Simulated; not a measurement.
Rock-salt ScN, treated with PBEsol-D3(BJ) (plane waves, PAW).

The input as run:

Input:
```yaml
crystal:
  lattice:
    - [0.0, 2.1700650704, 2.1700650704]
    - [2.1700650704, 0.0, 2.1700650704]
    - [2.1700650704, 2.1700650704, 0.0]
  atoms:
    - { symbol: Sc, position: [0.0, 0.0, 0.0] }
    - { symbol: N, position: [0.5, 0.5, 0.5] }
basis:
  ecutwfc: 520
  ecutrho_ratio: 4
  xc_grid: 2
kpoints:
  mp_grid: { grid: [14, 14, 14] }
hamiltonian:
  xc: pbesol
  dispersion: d3bj
  pseudopotentials: { kind: paw }
scf:
  occupations: { method: fermi_dirac, width: 0.01 }
  convergence: { dr2_threshold: 0.0000000002 }
output:
  forces: true
  stress: true
  eigenvalues: true
```

Q: How many irreducible k-points, plane waves at Γ does the program set up, and what pressure does the run end with?

A: 104 irreducible k-points, 537 plane waves at Γ; P = 15.69 GPa, so the cell is compressed on average and its volume would grow at this level.

Output (set-up and result lines):

```
Crystal: 2 atoms, lattice volume = 20.438 Å³
Basis set: ecut = 520 eV, 537 PW (Γ), exchange–correlation on 48×48×48 points (8 copies of the dense FFT grid, shifted against one another)
Bands: 12, of which v1, the nominal top of the filled ones, is band 8 counted from 1 (7 counted from 0)
Symmetry: 48 space group operations
Space group: Fm-3m (ITA 225), of the structure as read, at distance tolerance 2.7e-5 Å
k-points: 104 of 2744
Functional: x = pbesol(κ = 0.804, μ = 0.12345679012345678), c = pbesol(β = 0.046)
SCF iter   1: F=—  HF=-2494.649989 eV  |F-HF|=—  |Δ(HF+E_count)|=         —  Δρ=1.48e-2  dr2=4.68e-2
SCF iter   2: F=—  HF=-2494.639089 eV  |F-HF|=—  |Δ(HF+E_count)|=   1.09e-2  Δρ=3.28e-3  dr2=2.74e-3
  ...
SCF iter   5: F=—  HF=-2494.638548 eV  |F-HF|=—  |Δ(HF+E_count)|=   6.35e-7  Δρ=8.72e-6  dr2=5.84e-9
SCF iter   6: F=-2494.638548 eV  HF=-2494.638548 eV  |F-HF|=2.27e-12  |Δ(HF+E_count)|=   5.00e-9  Δρ=3.45e-7  dr2=7.95e-12
SCF 1 converged in 6 iterations: F = -2494.638548 eV  dr2 = 7.95e-12
SCF converged after 6 iterations
Free energy (F): -2494.638548 eV
Internal energy: -2494.638480 eV  (E = F + TS)
E sigma→0 (E₀):  -2494.638514 eV
Fermi energy:    13.971648 eV
--- Forces (eV/Å), atoms counted from 1 ---
  atom   1  Sc    -0.00000000    -0.00000000     0.00000000
  atom   2  N      0.00000000     0.00000000    -0.00000000
--- Stress (GPa, compression-positive) ---
       15.691786      -0.000000       0.000000
       -0.000000      15.691786       0.000000
       -0.000000       0.000000      15.691786
  P = ⅓ Tr σ = 15.6918 GPa (156.918 kbar)
```

The cell is one volume of an energy–volume scan, off the minimum.

The PAW data were made under PBE.

Note: the gap of the solid is closed in this run. Note: the run finds no gap at this volume, although the solid has one.
